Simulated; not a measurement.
# SiN (quartet): inputs that go wrong at distance Si1–N2 = 2.257 Å

2 inputs are run for SiN (quartet) as typed; the log has to tell whether the result can be used and what must change.

Computed with an electronic-structure code, Gaussian basis. Level: the settings change from run to run.

23 further runs of the same task are left out: 1 for a known fault of the program, 19 that didn't finish, 3 set aside as unsound or not needed.

### 1 The system

The geometry derives from a PBE0/def2-TZVP stationary point (not a proven minimum). One bond is set to the value named and the two fragments are kept rigid.

2 atoms, charge 0, spin multiplicity 4.

Atoms are counted from 1 here; the program's logs count them from 0.

No contacts short enough for the rule that draws bonds.

### 2 Try 1

in.yaml

```yaml
crystal:
  periodic: [false, false, false]
  atoms:
    - {symbol: Si, position_ang: [0.000000, 0.000000, 0.000000]}
    - {symbol: N, position_ang: [0.000000, 0.000000, 2.257000]}
basis:
  gaussian: {orbitals: def2-SVPD}
magnetization: {spin_polarized: false, initial_magnetization: 3}
correlation: {active_space: {window: {electrons: 5, orbitals: 5}, places: [1, 2]}}
```

Run with:

```
dft run in.yaml --threads 1 --pin off --events-out ev --progress --plain --max-ram 2393MiB
```

What it wrote:

```text
Error: invalid value for `correlation.active_space`: name one of window, places and ras
```

It took 0.03 s on 1 thread of Arm Neoverse V1, shared host.

Diagnosis: The run was refused. The active space is defined twice. Cure: keep one definition.

### 3 Try 2

in.yaml

```yaml
crystal:
  periodic: [false, false, false]
  atoms:
    - {symbol: Si, position_ang: [0.000000, 0.000000, 0.000000]}
    - {symbol: N, position_ang: [0.000000, 0.000000, 2.257000]}
basis:
  gaussian: {orbitals: 6-31G}
magnetization: {spin_polarized: false, initial_magnetization: 3}
correlation: {method: sc_nevpt2, electrons: all}
accuracy: high
scf: {lower_state_search: off}
```

Same command.

What it wrote:

```text
Error: this correlation method needs an active space: name one as the reference
```

Run time: 0.03 s. Hardware: 1 thread of Arm Neoverse V1, shared host.

What is wrong: The run was refused. This method needs an active space and has none. Fix: add an active_space block.

### 4 Summary

```csv
try,level,ended,cause,time
1,"CASSCF(5,5)/def2-SVPD",refused,the active space is defined twice,0.03 s
2,'sc_nevpt2'/6-31G,refused,this method needs an active space and has none,0.03 s
```

2 refused.
